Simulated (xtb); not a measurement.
N$_{2}$O, charge +2, singlet, geometry from GFN2-xTB of the parent state (a state made from the parent by changing its charge); GFN1-xTB (xtb).

Input for xtb:
```
$ xtb mol.xyz --gfn 1 --chrg 2 --uhf 0 --json

# file mol.xyz
3

N     -0.00000000    -0.00000000    -1.17224503
N     -0.00000000    -0.00000000    -0.06654726
O      0.00000000     0.00000000     1.08394325
```

The log (banner, timings and long lists left out):

```
   ID    Z sym.   atoms
    1    7 N      1, 2
    2    8 O      3

           -------------------------------------------------
          |                Calculation Setup                |
           -------------------------------------------------

           -------------------------------------------------
          |                 G F N 1 - x T B                 |
           -------------------------------------------------

          ...................................................
          :                      SETUP                      :
          :.................................................:
          :  # basis functions                  12          :
          :  # atomic orbitals                  12          :
          :  # shells                            6          :
          :  # electrons                        14          :
          :  # halogen bonds                     0          :
          :  max. iterations                   250          :
          :  Hamiltonian                  GFN1-xTB          :
          :  restarted?                      false          :
          :  GBSA solvation                  false          :
          :  PC potential                    false          :
          :  electronic temp.          300.0000000     K    :
          :  accuracy                    1.0000000          :
          :  -> integral cutoff          0.2500000E+02      :
          :  -> integral neglect         0.1000000E-07      :
          :  -> SCF convergence          0.1000000E-05 Eh   :
          :  -> wf. convergence          0.2000000E-04 e    :
          :  Broyden damping             0.4000000          :
          :  net charge                          2          :
          :  unpaired electrons                  0          :
          ...................................................

 iter      E             dE          RMSdq      gap      omega  full diag
   1     -8.9680378 -0.896804E+01  0.107E+01    0.00       0.0  T
   2     -9.1670499 -0.199012E+00  0.659E+00    0.00       1.0  T
   3     -9.3002539 -0.133204E+00  0.231E+00    0.00       1.0  T
   4     -9.3091328 -0.887887E-02  0.132E+00    0.00       1.0  T
   5     -9.3096988 -0.566015E-03  0.142E-01    0.00       1.0  T
   6     -9.3097569 -0.581705E-04  0.275E-02    0.00       2.1  T
   7     -9.3097602 -0.321485E-05  0.111E-03    0.00      52.1  T
   8     -9.3097602 -0.173388E-08  0.268E-04    0.00     215.4  T
   9     -9.3097602 -0.134838E-09  0.478E-06    0.00   12085.0  T
  10     -9.3097602 -0.282441E-12  0.470E-07    0.00  100000.0  T

   *** convergence criteria satisfied after 10 iterations ***

         :::::::::::::::::::::::::::::::::::::::::::::::::::::
         ::                     SUMMARY                     ::
         :::::::::::::::::::::::::::::::::::::::::::::::::::::
         :: total energy              -9.198213559273 Eh    ::
         :: gradient norm              0.302071316604 Eh/a0 ::
         :: HOMO-LUMO gap              0.000000000000 eV    ::
         ::.................................................::
         :: SCC energy                -9.309760162795 Eh    ::
         :: -> electrostatic           0.760893760045 Eh    ::
         :: repulsion energy           0.111937404010 Eh    ::
         :: dispersion energy         -0.000390800488 Eh    ::
         :: halogen bond corr.         0.000000000000 Eh    ::
         :: add. restraining           0.000000000000 Eh    ::
         :: total charge               2.000000000000 e     ::
         :::::::::::::::::::::::::::::::::::::::::::::::::::::

           -------------------------------------------------
          |                Property Printout                |
           -------------------------------------------------

    * Orbital Energies and Occupations

         #    Occupation            Energy/Eh            Energy/eV
      -------------------------------------------------------------
         1        2.0000           -1.6794436             -45.7000
         2        2.0000           -1.6069893             -43.7284
         3        2.0000           -1.4499186             -39.4543
         4        2.0000           -1.4368099             -39.0976
         5        2.0000           -1.4368099             -39.0976
         6        2.0000           -1.3355259             -36.3415
         7        1.0000           -1.2705213             -34.5726 (HOMO)
         8        1.0000           -1.2705213             -34.5726 (LUMO)
         9                         -1.0208479             -27.7787
        10                         -1.0208479             -27.7787
        11                         -0.3887414             -10.5782
        12                          0.5078349              13.8189
      -------------------------------------------------------------
                  HL-Gap            0.0000000 Eh            0.0000 eV
             Fermi-level           -1.2705213 Eh          -34.5726 eV

  Mulliken/CM5 charges         n(s)   n(p)   n(d)
     1N     0.75268  0.74901   1.618  2.629  0.000
     2N     0.89242  0.83574   1.239  2.869  0.000
     3O     0.35490  0.41525   1.709  3.936  0.000

Wiberg/Mayer (AO) data.
largest (>0.10) Wiberg bond orders for each atom

 ---------------------------------------------------------------------------
     #   Z sym  total        # sym  WBO       # sym  WBO       # sym  WBO
 ---------------------------------------------------------------------------
     1   7 N    1.793 --     2 N    1.758
     2   7 N    3.733 --     3 O    1.975     1 N    1.758
     3   8 O    2.010 --     2 N    1.975
 ---------------------------------------------------------------------------

Topologies differ in total number of bonds
Writing topology from bond orders to xtbtopo.mol

 dipole moment from electron density (au)
     X       Y       Z
  -0.0000  -0.0000  -0.8202  total (Debye):    2.085

           -------------------------------------------------
          | TOTAL ENERGY               -9.198213559273 Eh   |
          | GRADIENT NORM               0.302071316604 Eh/α |
          | HOMO-LUMO GAP               0.000000000000 eV   |
           -------------------------------------------------

normal termination of xtb
```
